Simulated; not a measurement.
# Al2 (triplet): inputs that go wrong at distance Al1–Al2 = 2.179 Å

3 inputs are run for Al2 (triplet) as typed; the log has to tell whether the result can be used and what must change.

Method: the settings change from run to run; program: unnamed code, Gaussian basis.

22 further runs of the same task are left out: 13 that didn't finish, 9 set aside as unsound or not needed.

### 1 The geometry

The geometry derives from a PBE0/def2-TZVP stationary point (not a proven minimum). One bond is set to the value named and the two fragments are kept rigid.

2 atoms, charge 0, spin multiplicity 3.

Atoms are counted from 1 here; the program's logs count them from 0.

Bond lengths: Al1–Al2 2.179 Å.

### 2 Try 1

Contents of in.yaml:

```yaml
crystal:
  periodic: [false, false, false]
  atoms:
    - {symbol: Al, position_ang: [0.000000, 0.000000, 0.000000]}
    - {symbol: Al, position_ang: [0.000000, 0.000000, 2.179000]}
basis:
  gaussian: {orbitals: 6-31G}
magnetization: {spin_polarized: false, initial_magnetization: 2}
correlation: {method: sc_nevpt2, electrons: outside_noble_gas, active_space: {window: {electrons: 4, orbitals: 4}, states: [{multiplicity: 3, weights: [1, 1]}], root: 2}}
```

Launch:

```
> dft run in.yaml --threads 1 --pin off --events-out ev --progress --plain --max-ram 2393MiB
```

Output:

```text
Error: the active space averages no state 2, counted from zero
```

It took 0.03 s on 1 thread of Arm Neoverse V1, shared host.

Diagnosis: The run was refused. The root asked for lies beyond the states averaged. Fix: average more states or name a lower root.

### 3 Try 2

Contents of in.yaml:

```yaml
crystal:
  periodic: [false, false, false]
  atoms:
    - {symbol: Al, position_ang: [0.000000, 0.000000, 0.000000]}
    - {symbol: Al, position_ang: [0.000000, 0.000000, 2.179000]}
basis:
  gaussian: {orbitals: cc-pVDZ}
magnetization: {spin_polarized: false, initial_magnetization: 2}
correlation: {method: sc_nevpt2, electrons: outside_noble_gas, active_space: {window: {electrons: 4, orbitals: 4}, places: [1, 2]}}
scf: {lower_state_search: off}
```

Same command.

Output:

```text
Error: invalid value for `correlation.active_space`: name one of window, places and ras
```

It took 0.03 s on 1 thread of Arm Neoverse V1, shared host.

What is wrong: The run was refused. The active space is defined twice. Cure: keep one definition.

### 4 Try 3

Contents of in.yaml:

```yaml
crystal:
  periodic: [false, false, false]
  atoms:
    - {symbol: Al, position_ang: [0.000000, 0.000000, 0.000000]}
    - {symbol: Al, position_ang: [0.000000, 0.000000, 2.179000]}
basis:
  gaussian: {orbitals: cc-pVDZ}
magnetization: {spin_polarized: false, initial_magnetization: 2}
correlation: {method: fic_mrcisd_q, electrons: valence, active_space: {window: {electrons: 2, orbitals: 3}}}
nroots: 3
```

Same command.

Output:

```text
Error: YAML parse error: error: line 10 column 1: unknown field `nroots`, expected one of crystal, accuracy, basis, kpoints, hamiltonian, magnetization, projection, total_charge, correlation, batch, efield, external_charges, scf, relax, neb, saddle, md, ramp, phonons, dielectric, real_time, elastic, magnetic_configurations, gw, evaluate, workflow, output, checkpoint, execution
  --> <input>:10:1
   |
 8 | magnetization: {spin_polarized: false, initial_magnetization: 2}
 9 | correlation: {method: fic_mrcisd_q, electrons: valence, active_sp…
10 | nroots: 3
   | ^ unknown field `nroots`, expected one of crystal, accuracy, basis, kpoints, hamiltonian, magnetization, projection, total_charge, correlation, batch, efield, external_charges, scf, relax, neb, saddle, md, ramp, phonons, dielectric, real_time, elastic, magnetic_configurations, gw, evaluate, workflow, output, checkpoint, execution
```

Run time: 0.03 s. Hardware: 1 thread of Arm Neoverse V1, shared host.

Diagnosis: The run was refused. The input holds a key that the program doesn't read here. Fix: remove it or spell it as the reference does.

### 5 Summary

| try | level | ended | cause | time |
| --- | --- | --- | --- | --- |
| 1 | NEVPT2(4,4)/6-31G | refused | the root asked for lies beyond the states averaged | 0.03 s |
| 2 | NEVPT2(4,4)/cc-pVDZ | refused | the active space is defined twice | 0.03 s |
| 3 | MRCISD+Q(2,3)/cc-pVDZ | refused | the input holds a key that the program doesn't read here | 0.03 s |

3 refused.
